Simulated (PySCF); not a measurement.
Simulated absorption spectrum

Compound: C₄H₄F (charge +1).
Cartesian coordinates in Å at the GFN2-xTB level; atoms count from 1:
```
atom  x, y, z in Å
C1    -1.329   -0.144    0.008
C2     0.084    0.039   -0.002
C3     1.206    0.881    0.027
C4     1.383   -0.473   -0.048
F5     2.165   -1.465   -0.114
H6    -1.869    0.800    0.061
H7    -1.637   -0.709   -0.879
H8    -1.612   -0.790    0.848
H9     1.623    1.867    0.074
```

Method: TDDFT PBE0/def2-SVPD, vertical, gas phase, core orbitals frozen in the response (PySCF 2.14.0, density-fitted response routines).

Broadening: Gaussians 0.5 eV wide at half height, area fixed by f = 4.319×10⁻⁹ ∫ε dν̃. The width is an assumption, not a result. The curve ends short of the highest state used, and states not computed would add to its high-energy end.

(E (eV), ε (L mol⁻¹ cm⁻¹)): (5.95, 0), (5.98, 0), (6.02, 0), (6.05, 0), (6.09, 0), (6.13, 1), (6.16, 1), (6.20, 2), (6.23, 2), (6.27, 4), (6.31, 5), (6.34, 7), (6.38, 9), (6.41, 11), (6.45, 14), (6.49, 17), (6.52, 20), (6.56, 22), (6.59, 24), (6.63, 26), (6.67, 28), (6.70, 28), (6.74, 28), (6.77, 27), (6.81, 25), (6.85, 23), (6.88, 21), (6.92, 18), (6.95, 16), (6.99, 14), (7.03, 13), (7.06, 12), (7.10, 13), (7.13, 14), (7.17, 17), (7.21, 23), (7.24, 30), (7.28, 46), (7.31, 65), (7.35, 105), (7.39, 170), (7.42, 245), (7.46, 395), (7.50, 626), (7.53, 873), (7.57, 1329), (7.60, 1789), (7.64, 2586), (7.68, 3622), (7.71, 4563), (7.75, 6027), (7.78, 7261), (7.82, 9032), (7.86, 10855), (7.89, 12181), (7.93, 13786)

**Question.** Where are the band maxima, and which computed states make them?

**Answer.** 185 nm (6.70 eV), ε about 28, made up of S1 (98%) (ε in L mol⁻¹ cm⁻¹; maxima over ε = 5, shares over 10%). At its high-energy end, 7.93 eV, the curve is still rising (ε about 14000, from S4). The states used: S1 6.70 eV (f 0.0005); S2 7.13 eV (f 0.0001); S3 7.57 eV (f 0.0009); S4 8.05 eV (f 0.294); S5 8.42 eV (f 0.0000); S6 8.53 eV (f 0.115).

**Question.** What would ε be at 6.70 eV, the highest of these maxima, with half the width (0.25 eV)?

**Answer.** About 55 L mol⁻¹ cm⁻¹ against 27.9, a factor of about 1.97; a lone state at its own centre would give exactly 2.

**Question.** Coming from long wavelengths, where does ε first pass 100 L mol⁻¹ cm⁻¹?

**Answer.** At about 169 nm (7.35 eV), 0.65 eV above S1.

**Question.** On this curve, what absorbance would a 10⁻⁴ mol/L sample give at 193 nm over a 1 cm path?

**Answer.** 193 nm is 6.424 eV, where ε is about 12 L mol⁻¹ cm⁻¹, so A = ε c l ≈ 0.0012 (Beer–Lambert, with the gas-phase spectrum and the assumed width).

The TDDFT PBE0/def2-SVPD run behind this (9 atoms in its input) took 20 s of wall time on one thread (processor not recorded).
